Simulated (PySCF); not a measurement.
Identify the unknown among the candidates.

All candidates are C4H5NS.

| technique | computed result |
| --- | --- |
| 1H NMR | chemical shifts (computed TMS as zero) by class: 8.20 (1 H), 7.68 (1 H), 2.66 (3 H) ppm [GIAO PBE0/pcSseg-1] |
| Rotational structure | rotational constants A, B, C: 5.379, 3.231, 2.044 GHz [GFN2-xTB] |
| 13C NMR | chemical shifts (computed TMS as zero) by class: 155.7 (1 C), 145.8 (1 C), 144.1 (1 C), 15.1 (1 C) ppm [GIAO PBE0/pcSseg-1] |
| NMR, other nuclei | isotropic shieldings of nuclei other than C and H, by class: -96 (1 N), 218 (1 S) ppm [GIAO PBE0/pcSseg-1] |
| Dipole | 2.01 D [PBE0/pcSseg-1] |

The electronic properties come from PySCF, for the isolated species, density fitting. Levels stand in brackets. Geometry: GFN2-xTB; no solvent, vibrations or thermal averaging. Each NMR value is the plain mean over a class of atoms that symmetry, rotation or inversion makes alike.

Question: Which candidate is it?
A. `C[C@@]1(C#N)CS1`
B. `Cc1ccns1`
C. `CS/C=C/C#N`
D. `Cc1cncs1`

Answer: D. It is `Cc1cncs1`. Numbering: `[CH3:1][c:2]1[cH:3][n:4][cH:5][s:6]1`. Its formula, C4H5NS, gives 3 degrees of unsaturation: 1 ring and 2 π bonds in the structure found (Kekulé form). 4 carbons fall into 4 classes; from least to most shielded: aromatic CH next to a ring nitrogen [C5] (155.7 ppm), substituted aromatic carbon [C2] (145.8 ppm), aromatic CH next to a ring nitrogen [C3] (144.1 ppm), benzylic-type carbon [C1] (15.1 ppm). Hydrogen classes from least to most shielded: 1 H on an aromatic CH next to a ring nitrogen, C5 (8.20 ppm), 1 H on an aromatic CH next to a ring nitrogen, C3 (7.68 ppm), 3 H on a benzylic-type carbon, C1 (2.66 ppm). The other shieldings belong to: -96 ppm, pyridine-type nitrogen [N4]; 218 ppm, thiophene-type sulfur [S6]. The optimised geometry has point group Cs and is an asymmetric top.

The others, at the same levels:
- `Cc1ccns1` fails: its computed 13C shifts are 176.4 (1 C), 160.3 (1 C), 126.6 (1 C), 15.9 (1 C) ppm, 1H shifts are 8.30 (1 H), 7.02 (1 H), 2.80 (3 H) ppm and rotational constant A is 5.622 GHz (against 5.379 GHz).
- `C[C@@]1(C#N)CS1` fails: its computed 13C shifts are 125.7 (1 C), 37.4 (1 C), 27.9 (1 C), 26.8 (1 C) ppm, 1H shifts are 2.90 (1 H), 2.52 (1 H), 1.83 (3 H) ppm and rotational constant A is 4.422 GHz (against 5.379 GHz).
- `CS/C=C/C#N` fails: its computed 13C shifts are 161.3 (1 C), 121.6 (1 C), 94.4 (1 C), 18.3 (1 C) ppm, 1H shifts are 7.36 (1 H), 4.74 (1 H), 2.26 (3 H) ppm and rotational constant A is 10.362 GHz (against 5.379 GHz).

Each candidate is one conformer, not necessarily the lowest. Dipoles, sizes and rotational constants follow the conformer. The torsions of the flexible species, by atom-mapped SMILES:
- `[CH3:1][S:2]/[CH:3]=[CH:4]/[C:5]#[N:6]`: C1–S2–C3–C4 0°

Run times: 7 timed runs behind this (inputs of 11 atoms) took 10 to 52 s of wall time each (median 15 s), on one thread of Arm Neoverse V2 (where recorded). Some hosts were shared, so the times are rough.
